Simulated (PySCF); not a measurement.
# Relatives of diethylamine: proton affinities (298 K, kJ/mol) at the best site tried

Energies: ωB97X-D3(BJ)/def2-TZVP (PySCF, density fitting, integration grid level 2) on PBE0-D3(BJ)/def2-SVP structures. Enthalpies at 298.15 K use unscaled PBE0-D3(BJ)/def2-SVP harmonic frequencies.

Starting point: `CCNCC` (C4H11N), 964 (`CC[NH2+]CC`).

```csv
molecule,value,change,site or products
"diethyl ether, CCOCC (C4H10O)",836,-128,CC[OH+]CC
"diethyl sulfide, CCSCC (C4H10S)",870,-94,CC[SH+]CC
```

Gas phase, one low conformer a species, no spin-orbit coupling; the best conformer of a species may have been missed, which can turn small differences round.

Task: How does the value change on going from the starting point to N-ethylmethylamine, `CCNC` (C3H9N)?

Result: It falls by 12 to 952 (`CC[NH2+]C`).

---

## Relatives of 2-methoxyethanol: proton affinities (298 K, kJ/mol) at the best site tried

These are calculated values, ωB97X-D3(BJ)/def2-TZVP in PySCF (grid level 2) at geometries from PBE0-D3(BJ)/def2-SVP. Enthalpies at 298.15 K use unscaled PBE0-D3(BJ)/def2-SVP harmonic frequencies.

Starting point: 2-methoxyethanol, `COCCO` (C3H8O2), 833 (`C[OH+]CCO`).

```
                   molecule  value  change  site or products
              OCCO (C2H6O2)    811     -22         OCC[OH2+]
methoxyethane, CCOC (C3H8O)    819     -14          CC[OH+]C
```

Gas phase, one low conformer a species, no spin-orbit coupling; the best conformer of a species may have been missed, which can turn small differences round.

How does the value change on going from the starting point to 1-methoxypropane, `CCCOC` (C4H10O)?

It falls by 10 to 823 (`CCC[OH+]C`).

---

# Relatives of butylamine: proton affinities (298 K, kJ/mol) at the best site tried

These are calculated values, ωB97X-D3(BJ)/def2-TZVP in PySCF (grid level 2) at geometries from PBE0-D3(BJ)/def2-SVP. ωB97X-D3(BJ) is ωB97X-V with D3(BJ) in place of VV10. Enthalpies at 298.15 K use unscaled PBE0-D3(BJ)/def2-SVP harmonic frequencies.

Starting point: butylamine, `CCCCN` (C4H11N), 934 (`CCCC[NH3+]`).

| molecule | value | change | site or products |
| --- | --- | --- | --- |
| `CCCS` (C3H8S) | 812 | -122 | `CCC[SH2+]` |
| ethylenediamine, `NCCN` (C2H8N2) | 965 | 31 | `NCC[NH3+]` |

Gas phase, one low conformer a species, no spin-orbit coupling; the best conformer of a species may have been missed, which can turn small differences round.

How does the value change on going from the starting point to 1-hexene, `C=CCCCC` (C6H12)?

It falls by 135 to 799 (`C[CH+]CCCC`).

Time and hardware: 12 timed runs behind this (inputs of 10 to 18 atoms) took 3.7 to 22 min of wall time each (median 10 min), on one thread of various Arm Neoverse processors. The hosts were shared with other jobs.
